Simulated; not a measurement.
Isolated molecules relaxed with PBE0-D4/def2-TZVP; ΔE leaves out vibrations. CCSD(T)/CBS is the MP2 limit (def2-TZVPP, def2-QZVPP) plus CCSD(T) − MP2 in def2-TZVPP, frozen cores. This one scheme is used for every species, atoms too. For atomizations the MP2-based limit and the directly extrapolated one differ by several kJ/mol either way, and by 10 to 25 for some Ge, Se and Sn compounds, so smaller differences from it don't rank the levels. DFT in def2-TZVPP. No spin–orbit coupling; open shells (•) take unrestricted orbitals. Spin–orbit coupling would lower the free atoms: a little for C, S.

`C/C=C1\CS1` → 4 C• + 6 H• + S•  (atomization)

```csv
level,ΔE (kJ/mol)
r2SCAN0-D4,4426.8
SCS-MP2/def2-QZVPP,4461.9
```

Q: What does CCSD(T)/CBS give? (An estimate is asked.)

A: the program gave: +4449.4 kJ/mol. The listed levels differ from it by -22.6, 12.5 kJ/mol.

Q: What do rigid-rotor, harmonic-oscillator terms from PBE0-D4/def2-TZVP frequencies (298.15 K, 1 bar) make of the CCSD(T)/CBS value? (An estimate is asked.)

A: the program gave: ΔZPE = -230.4 kJ/mol, ΔH = +4269.7 kJ/mol, ΔS = 1175 J/(mol·K), ΔG = +3919.3 kJ/mol. Open shells count their whole term as degenerate.

Largest T1 diagnostic among the species: 0.012.

In def2-TZVPP, CCSD(T) changes the Hartree–Fock value by +1097.8 kJ/mol (the triples alone add +79.3 kJ/mol) and MP2 changes it by +1188.0 kJ/mol; breaking electron pairs costs correlation energy, which Hartree–Fock lacks. From r2SCAN to r2SCAN0 (25 % exact exchange), in def2-TZVPP and without D4, ΔE moves by −66.8 kJ/mol: exact exchange takes away binding that semilocal exchange gives to molecules. At CCSD(T), def2-SVP lies −196.0 kJ/mol from the extrapolated value and def2-TZVPP −109.5 kJ/mol: correlation converges slowly with the basis, and small sets miss more of it in the bonded molecule than in its fragments.

Wall-clock times of runs on species here (11 atoms): PBE0-D4/def2-TZVPP single point, 4.6 s; CCSD(T)/def2-SVP single point, 6 s; r2SCAN0-D4/def2-TZVPP single point, 7.5 s; MP2/def2-QZVPP single point, 41 s; CCSD(T)/def2-TZVPP single point, 2.4 min; PBE0-D4/def2-TZVP vibrational analysis, 2.4 min. They ran on 4 threads of Arm Neoverse V1. The hosts were shared, so the times are rough. The program was a development build.
